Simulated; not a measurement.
Input (B2GP-PLYP/def2-TZVPD):

Input:
```yaml
crystal:
  periodic: [false, false, false]
  atoms:
    - {symbol: C, position_ang: [0.00109578, 0.88292603, -0.03266360]}
    - {symbol: C, position_ang: [0.76578700, -0.36066336, 0.05127381]}
    - {symbol: C, position_ang: [-0.76663254, -0.35872664, 0.05221618]}
    - {symbol: H, position_ang: [0.00167460, 1.68930054, -0.74864081]}
    - {symbol: H, position_ang: [1.29435639, -0.71852672, -0.82707129]}
    - {symbol: H, position_ang: [1.25040395, -0.61994978, 0.98734664]}
    - {symbol: H, position_ang: [-1.25075168, -0.61678875, 0.98888473]}
    - {symbol: H, position_ang: [-1.29718468, -0.71525146, -0.82547761]}
basis:
  gaussian:
    orbitals: def2-TZVPD
hamiltonian:
  xc: {name: B2GP-PLYP}
magnetization: {spin_polarized: true, initial_magnetization: 1}
correlation: {electrons: outside_noble_gas}
```

Output:

```
WARN dft: RAYON_NUM_THREADS=4 ignored (pool sized by the plan → 4); use --threads N
Functional definition: B2GP-PLYP
integrals: 0.18 GiB planned
1077 factors; integrals over basis functions are off by at most 1.0e-3 eV
mean field: 0.86 GiB planned
mean field evaluation 1: about -3177.9160 eV, gradient 2.7e1 eV
mean field evaluation 2: about -3177.9404 eV, gradient 2.7e1 eV
mean field evaluation 4: about -3181.4791 eV, gradient 1.8e0 eV
mean field evaluation 8: about -3181.5127 eV, gradient 2.1e-1 eV
mean field evaluation 16: about -3181.5135 eV, gradient 2.3e-4 eV
mean field -3181.51352443 eV, -116.9184655154 hartree, gradient 3.8e-6 eV, S^2 0.756543; 0 other end points of the search recorded, 0 dependent functions left out
3 core orbitals not correlated
reference -3181.51363641 eV, -116.9184696308 hartree; 9, 8 occupied and 144, 145 virtual orbitals, 1077 factors
second order -14.59547689 eV of doubles, -0.00000000 eV of singles
Total energy: -3186.76800809 eV, -117.1115642285 hartree
```
